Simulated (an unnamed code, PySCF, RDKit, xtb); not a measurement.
# CH2AlO−: from the formula to a structure, part 2 of 2

Task: start from the formula CH2AlO− (charge -1), draw up candidate structures, narrow them down in stages, and characterise the one that lies lowest at 200 K.

xtb, the unnamed code and PySCF; isolated molecules.

### Step 12. Density, orbitals and dipole (PBE0/def2-TZVPD)

Input file input.yaml:

```yaml
basis:
  gaussian: {orbitals: def2-TZVPD}
crystal:
  periodic: [false, false, false]
  atoms:
    - symbol: C
      position_ang: [-3.056420, -0.551202, -0.805252]
    - symbol: Al
      position_ang: [-1.986269, -0.169573, 0.623628]
    - symbol: O
      position_ang: [-1.019848, 0.175241, 1.912620]
    - symbol: H
      position_ang: [-2.849231, -1.371849, -1.502926]
    - symbol: H
      position_ang: [-3.962476, 0.020327, -1.040953]
output: {forces: true, orbitals: {seedname: orbitals}}
total_charge: -1
hamiltonian: {xc: {name: PBE0}}
magnetization: {spin_polarized: false, initial_magnetization: 0}
```

On the command line:

```sh
dft run input.yaml --threads 2 --pin off --max-ram 4350MiB --events-out events.jsonl --progress --plain --runs-dir runs
```

Standard output, cut to the lines that bear on the results:

```text
Warning: RAYON_NUM_THREADS=2 ignored (pool sized by the plan → 2); use --threads N
Functional definition: PBE0
  name "PBE0"
[...]
754 factors; their error is unknown
[...]
mean field -9708.30071990 eV, -356.7734709339 hartree, gradient 1.3e-5 eV, S^2 0.000000; 0 other end points of the search recorded, 0 dependent functions left out
[...]
reference -9708.30075302 eV, -356.7734721508 hartree; 15, 15 occupied and 123, 123 virtual orbitals, 754 factors
Total energy: -9708.30075302 eV, -356.7734721508 hartree
Atom 0 at    -3.056420    -0.551202    -0.805252 Å, force    -0.143061    -0.050702    -0.190915 eV/Å
Atom 1 at    -1.986269    -0.169573     0.623628 Å, force     0.354714     0.126714     0.470897 eV/Å
Atom 2 at    -1.019848     0.175241     1.912620 Å, force    -0.388292    -0.138695    -0.516658 eV/Å
Atom 3 at    -2.849231    -1.371849    -1.502926 Å, force    -0.064712     0.222769     0.181900 eV/Å
Atom 4 at    -3.962476     0.020327    -1.040953 Å, force     0.241351    -0.160086     0.054775 eV/Å
Dipole moment:    -0.172452    -0.061509    -0.229723 e Å
```

Wall time 1.9 s (2 threads of Arm Neoverse V1, shared host).

### Step 13. Frequencies after a tight-binding relaxation (GFN2-xTB)

Input file start.xyz:

```xyz
5
c932a
C     -3.056420    -0.551202    -0.805252
Al    -1.986269    -0.169573     0.623628
O     -1.019848     0.175241     1.912620
H     -2.849231    -1.371849    -1.502926
H     -3.962476     0.020327    -1.040953
```

On the command line:

```sh
xtb start.xyz --gfn 2 --ohess tight --chrg -1
```

Standard output, cut to the lines that bear on the results:

```text
* xtb version 6.7.1
[...]
          :  # basis functions                  20          :
[...]
          :  # electrons                        16          :
[...]
          :  Hamiltonian                  GFN2-xTB          :
[...]
          :  net charge                         -1          :
          :  unpaired electrons                  0          :
[...]
   *** convergence criteria satisfied after 12 iterations ***
[...]
   *** GEOMETRY OPTIMIZATION CONVERGED AFTER 15 ITERATIONS ***
[...]
   *** convergence criteria satisfied after 3 iterations ***
[...]
         ::                     SUMMARY                     ::
         :::::::::::::::::::::::::::::::::::::::::::::::::::::
         :: total energy              -8.459984479965 Eh    ::
         :: gradient norm              0.000173568038 Eh/a0 ::
         :: HOMO-LUMO gap              3.019192233594 eV    ::
         ::.................................................::
         :: SCC energy                -8.527184184982 Eh    ::
         :: -> isotropic ES            0.196540894405 Eh    ::
         :: -> anisotropic ES          0.023237624512 Eh    ::
         :: -> anisotropic XC         -0.011692861662 Eh    ::
         :: -> dispersion             -0.002298812444 Eh    ::
         :: repulsion energy           0.067199705016 Eh    ::
         :: add. restraining           0.000000000000 Eh    ::
         :: total charge              -1.000000000000 e     ::
         :::::::::::::::::::::::::::::::::::::::::::::::::::::
[...]
         8        2.0000           -0.0987294              -2.6866 (HOMO)
         9                          0.0122238               0.3326 (LUMO)
[...]
     #   Z          covCN         q      C6AA      α(0)
     1   6          2.684    -0.306    36.537     9.892
     2  13          1.581     0.095   207.019    35.339
     3   8          0.735    -0.636    27.096     6.976
     4   1          0.922    -0.076     4.805     3.428
     5   1          0.922    -0.077     4.807     3.429
[...]
          | TOTAL ENERGY               -8.459984479969 Eh   |
          | TOTAL ENTHALPY             -8.431276118123 Eh   |
          | TOTAL FREE ENERGY          -8.462028859217 Eh   |
          | GRADIENT NORM               0.000173699309 Eh/α |
[...]
```

### Step 14. Electronic excitations (TD-PBE0/def2-SVPD)

An in-house driver calls PySCF's response routines at TD-PBE0/def2-SVPD; it has no typed input.

Standard output:

```text
coarse grid: 5040 points
cycle   1  E = -356.1827554643  dE =  1.799e-01  |g| = 1.138e+00  |ddm| = 2.632e+00
cycle   2  E = -352.5254365009  dE =  3.657e+00  |g| = 3.108e+00  |ddm| = 5.461e+01
cycle   3  E = -356.3437748875  dE = -3.818e+00  |g| = 7.135e-01  |ddm| = 5.456e+01
cycle   4  E = -356.4695662240  dE = -1.258e-01  |g| = 3.435e-01  |ddm| = 9.723e-01
cycle   5  E = -356.5040634049  dE = -3.450e-02  |g| = 4.710e-02  |ddm| = 3.955e-01
cycle   6  E = -356.5046844706  dE = -6.211e-04  |g| = 1.621e-02  |ddm| = 7.457e-02
cycle   7  E = -356.5047388654  dE = -5.439e-05  |g| = 5.875e-03  |ddm| = 1.628e-02
cycle   8  E = -356.5047468348  dE = -7.969e-06  |g| = 1.272e-03  |ddm| = 6.321e-03
final grid: 45056 points
cycle   9  E = -356.5609205758  dE =  2.068e-05  |g| = 1.279e-02  |ddm| = 3.104e-02
cycle  10  E = -356.5607021132  dE =  2.185e-04  |g| = 3.361e-02  |ddm| = 3.266e-02
cycle  11  E = -356.5609570919  dE = -2.550e-04  |g| = 1.640e-03  |ddm| = 2.386e-02
cycle  12  E = -356.5609577783  dE = -6.864e-07  |g| = 2.306e-04  |ddm| = 1.765e-03
cycle  13  E = -356.5609577974  dE = -1.914e-08  |g| = 3.784e-05  |ddm| = 3.642e-04
cycle  14  E = -356.5609577979  dE = -4.509e-10  |g| = 1.340e-05  |ddm| = 6.985e-05
converged SCF energy = -356.5609577979

Static polarisability (au): isotropic 67.058, principal 53.803 70.423 76.947

Singlet excitations
state   eV       nm        f      main configurations
  1   2.3129    536.1   0.03034   H->L 0.98
  2   3.5366    350.6   0.00000   H->L+1 1.00
  3   4.1715    297.2   0.05381   H-1->L 0.97
  4   4.2225    293.6   0.08634   H-2->L 0.92
  5   4.4724    277.2   0.01293   H->L+2 0.81, H->L+3 0.12
  6   4.8830    253.9   0.00316   H->L+3 0.84, H->L+2 0.12
  7   4.9648    249.7   0.01110   H-3->L 0.78, H->L+4 0.17
  8   5.3378    232.3   0.00000   H-2->L+1 0.95

Triplet excitations (Tamm-Dancoff, eV): 1.9484 3.3446 3.7856
```

The roots found:

| excited state | energy (eV) | strength |
| --- | --- | --- |
| 1 | 2.313 | 0.0303 |
| 2 | 3.537 | 0.0000 |
| 3 | 4.171 | 0.0538 |
| 4 | 4.223 | 0.0863 |
| 5 | 4.472 | 0.0129 |
| 6 | 4.883 | 0.0032 |
| 7 | 4.965 | 0.0111 |
| 8 | 5.338 | 0.0000 |

### Step 15. NMR shieldings (GIAO PBE0/pcSseg-1)

An in-house driver calls PySCF's response routines at GIAO PBE0/pcSseg-1; it has no typed input.

Standard output:

```text
coarse grid: 5040 points
cycle   1  E = -356.3295480888  dE =  2.150e-01  |g| = 1.197e+00  |ddm| = 2.191e+00
cycle   2  E = -353.1115656006  dE =  3.218e+00  |g| = 3.290e+00  |ddm| = 4.568e+00
cycle   3  E = -356.3948144008  dE = -3.283e+00  |g| = 8.709e-01  |ddm| = 4.378e+00
cycle   4  E = -356.6278071432  dE = -2.330e-01  |g| = 3.276e-01  |ddm| = 1.067e+00
cycle   5  E = -356.6569289525  dE = -2.912e-02  |g| = 5.635e-02  |ddm| = 2.346e-01
cycle   6  E = -356.6578928859  dE = -9.639e-04  |g| = 1.430e-02  |ddm| = 5.984e-02
cycle   7  E = -356.6579332545  dE = -4.037e-05  |g| = 4.873e-03  |ddm| = 1.146e-02
cycle   8  E = -356.6579377539  dE = -4.499e-06  |g| = 1.392e-03  |ddm| = 3.454e-03
final grid: 45056 points
cycle   9  E = -356.6860532351  dE =  2.704e-05  |g| = 1.422e-02  |ddm| = 1.309e-02
cycle  10  E = -356.6857783762  dE =  2.749e-04  |g| = 3.820e-02  |ddm| = 3.529e-02
cycle  11  E = -356.6860956085  dE = -3.172e-04  |g| = 1.507e-03  |ddm| = 2.683e-02
cycle  12  E = -356.6860960946  dE = -4.861e-07  |g| = 3.953e-04  |ddm| = 1.137e-03
cycle  13  E = -356.6860961445  dE = -4.986e-08  |g| = 4.575e-05  |ddm| = 4.200e-04
cycle  14  E = -356.6860961451  dE = -6.196e-10  |g| = 1.056e-05  |ddm| = 5.453e-05
converged SCF energy = -356.6860961451

GIAO shielding tensors (ppm)
atom      isotropic    diamagn.    paramagn.     s11        s22        s33       span
  0 C      235.223     255.493     -20.270    199.262    249.315    257.092     57.830
  1 Al     332.762     801.851    -469.088    145.981    174.237    678.069    532.087
  2 O       90.451     398.205    -307.754   -159.245    162.196    268.401    427.646
  3 H       33.583      32.622       0.960     28.111     30.077     42.560     14.449
  4 H       33.583      31.306       2.277     28.111     30.076     42.561     14.450
```

Isotropic shieldings, averaged over atoms that the bond graph makes equivalent (absolute, not shifts):

| atoms | shielding (ppm) |
| --- | --- |
| C1 | 235.2 |
| Al2 | 332.8 |
| O3 | 90.5 |
| H4, H5 | 33.58 |

### Step 16. One electron fewer at the same geometry (PBE0/def2-TZVPD)

Input file input.yaml:

```yaml
basis:
  gaussian:
    orbitals: def2-TZVPD
crystal:
  periodic: [false, false, false]
  atoms:
    - symbol: C
      position_ang: [-3.056420, -0.551202, -0.805252]
    - symbol: Al
      position_ang: [-1.986269, -0.169573, 0.623628]
    - symbol: O
      position_ang: [-1.019848, 0.175241, 1.912620]
    - symbol: H
      position_ang: [-2.849231, -1.371849, -1.502926]
    - symbol: H
      position_ang: [-3.962476, 0.020327, -1.040953]
hamiltonian:
  xc: pbe0
magnetization:
  spin_polarized: true
  initial_magnetization: 1
```

On the command line:

```sh
dft run input.yaml --threads 2 --pin off --max-ram 4350MiB --events-out events.jsonl --progress --plain --runs-dir runs
```

Standard output:

```text
Warning: RAYON_NUM_THREADS=2 ignored (pool sized by the plan → 2); use --threads N
[... 2 set-up lines as earlier in the session ...]
  parameter a = 0.25
  parameter kappa = 0.804
  parameter beta = 0.06672455060314922
  exchange = (1 - a)*pbe_x(kappa = kappa, mu = beta*pi^2/3) + a*exact_x
  correlation = pbe_c(beta = beta)
754 factors; their error is unknown
mean field evaluation 1: about -9693.5810 eV, gradient 5.6e1 eV
mean field evaluation 2: about -9542.8300 eV, gradient 1.3e2 eV
mean field evaluation 4: about -9705.0956 eV, gradient 1.4e1 eV
mean field evaluation 8: about -9706.2113 eV, gradient 3.0e-1 eV
mean field evaluation 16: about -9706.2255 eV, gradient 2.1e-3 eV
mean field -9706.22551447 eV, -356.6972085408 hartree, gradient 6.7e-5 eV, S^2 0.757186; 0 other end points of the search recorded, 0 dependent functions left out
reference -9706.22554620 eV, -356.6972097067 hartree; 15, 14 occupied and 123, 124 virtual orbitals, 754 factors
Total energy: -9706.22554620 eV, -356.6972097067 hartree
```

Run time: 3 s. Hardware: 2 threads of Arm Neoverse V1, shared host.

Difference from the parent: 2.08 eV.

### Step 17. The triplet at the same geometry (PBE0/def2-TZVPD)

Input file input.yaml:

```yaml
crystal:
  periodic: [false, false, false]
  atoms:
    - {symbol: C, position_ang: [-3.056420, -0.551202, -0.805252]}
    - {symbol: Al, position_ang: [-1.986269, -0.169573, 0.623628]}
    - {symbol: O, position_ang: [-1.019848, 0.175241, 1.912620]}
    - {symbol: H, position_ang: [-2.849231, -1.371849, -1.502926]}
    - {symbol: H, position_ang: [-3.962476, 0.020327, -1.040953]}
basis:
  gaussian:
    orbitals: def2-TZVPD
total_charge: -1
magnetization:
  spin_polarized: true
  initial_magnetization: 2
hamiltonian:
  xc: pbe0
```

On the command line:

```sh
dft run input.yaml --threads 2 --pin off --max-ram 4350MiB --events-out events.jsonl --progress --plain --runs-dir runs
```

Standard output, cut to the lines that bear on the results:

```text
Warning: RAYON_NUM_THREADS=2 ignored (pool sized by the plan → 2); use --threads N
[... 7 set-up lines as earlier in the session ...]
754 factors; their error is unknown
mean field evaluation 1: about -9703.8595 eV, gradient 2.2e1 eV
mean field evaluation 2: about -9698.1221 eV, gradient 4.4e1 eV
mean field evaluation 4: about -9706.4392 eV, gradient 1.2e0 eV
mean field evaluation 8: about -9706.4940 eV, gradient 2.1e-1 eV
mean field evaluation 16: about -9706.5097 eV, gradient 4.2e-4 eV
mean field -9706.50969894 eV, -356.7076521276 hartree, gradient 6.8e-5 eV, S^2 2.007323; 2 other end points of the search recorded, 0 dependent functions left out
reference -9706.50973343 eV, -356.7076533949 hartree; 16, 14 occupied and 122, 124 virtual orbitals, 754 factors
Total energy: -9706.50973343 eV, -356.7076533949 hartree
```

It took 3.6 s on 2 threads of Arm Neoverse V1, shared host.

It lies 1.79 eV above the singlet.

### Step 18. Stability of the closed-shell solution (PBE0/def2-SVP)

Input file input.py:

```python
# [CH2-][Al+][O-]
from pyscf import gto, dft

mol = gto.M(
    atom=[
    ('C', (-3.056420, -0.551202, -0.805252)),
    ('Al', (-1.986269, -0.169573, 0.623628)),
    ('O', (-1.019848, 0.175241, 1.912620)),
    ('H', (-2.849231, -1.371849, -1.502926)),
    ('H', (-3.962476, 0.020327, -1.040953)),
],
    max_memory=3100,
    basis='def2-svp',
    verbose=3,
    charge=-1,
)

calc0 = dft.RKS(mol, xc='pbe0')
calc0 = calc0.density_fit(auxbasis='def2-universal-jkfit')
calc0.grids.level = 3
calc0.max_cycle = 100
calc0.kernel()
if not calc0.converged:
    calc0 = calc0.newton().run(calc0.mo_coeff, calc0.mo_occ)

e_tot = calc0.e_tot
print('E = %.10f Eh' % e_tot)
mo_i, mo_e, stable_i, stable_e = calc0.stability(internal=True, external=True, return_status=True)
print('stable: internal', stable_i, 'external', stable_e)
```

On the command line:

```sh
OMP_NUM_THREADS=2 python input.py
```

Standard output:

```text
converged SCF energy = -356.527610380601
E = -356.5276103806 Eh
<class 'pyscf.df.df_jk.DFRKS'> wavefunction is stable in the internal stability analysis
<class 'pyscf.df.df_jk.DFRKS'> wavefunction is stable in the real -> complex stability analysis
<class 'pyscf.df.df_jk.DFRKS'> wavefunction is stable in the RHF/RKS -> UHF/UKS stability analysis
stable: internal True external True
```

### Step 19. Outcome

What follows sums up all 2 parts.

```
                                                               quantity                                                                    value
                                                 lowest structure found                                            [CH2-][Al+][O-], singlet, C2v
                                                          next finalist                    [CH2]1[O+]=[Al-2]1, singlet, 4.0 kcal/mol higher in G
                              share at equilibrium, among the finalists                                                                  100.0 %
                                                                 funnel  25 starts, 16 minima at GFN2-xTB, 8 screening runs, 3 relaxed, 3 ranked
       harmonic wavenumbers, lowest and highest (PBE0-D3(BJ)/def2-SVPD)                                                        128 and 3201 cm⁻¹
                                    rotational constants, same geometry                                               9.864, 0.1769, 0.1738 cm⁻¹
                                          HOMO energy (PBE0/def2-TZVPD)                                                                 -0.25 eV
                                          LUMO energy (PBE0/def2-TZVPD)                                                                  3.13 eV
HOMO–LUMO gap (to an unbound level, set by the basis) (PBE0/def2-TZVPD)                                                                  3.38 eV
                                  lowest excitation (TD-PBE0/def2-SVPD)                                                      2.31 eV (f = 0.030)
                           strongest of the states computed, same level                                                      4.22 eV (f = 0.086)
                    lowest triplet excitation, same level, Tamm-Dancoff                                                                  1.95 eV
                                             vertical detachment energy                                                                  2.08 eV
                                          vertical triplet less singlet                                                                 +1.79 eV
```

In words: The search ends on `[CH2-][Al+][O-]`. The margin, 4.0 kcal/mol, is modest. GFN2-xTB and MP2/def2-TZVPPD already put its bonding pattern lowest among the structures in one piece; HF/STO-3G, r2SCAN-D4/def2-SVPD, PBE0-D3(BJ)/def2-SVPD and HF/def2-TZVPPD favour the singlet [CH2]1[O+]=[Al-2]1. A large T1 diagnostic among the finalists warns that one reference determinant may not suffice. It concerns: the winner; the finalist [CH2]1[O+]=[Al-2]1 (singlet); the finalist [C]1[O][AlH2]1 ‡ (singlet). In an anion, excitations above the detachment energy lie in the continuum and hang on the basis, so they needn't be bound states. The search is not exhaustive (a finite list of starts, one conformer a finalist), so a lower isomer can't be ruled out.

‡ marks the bonded skeleton alone, with all bonds drawn single: no Lewis structure was assigned that passes a check against the bond lengths.
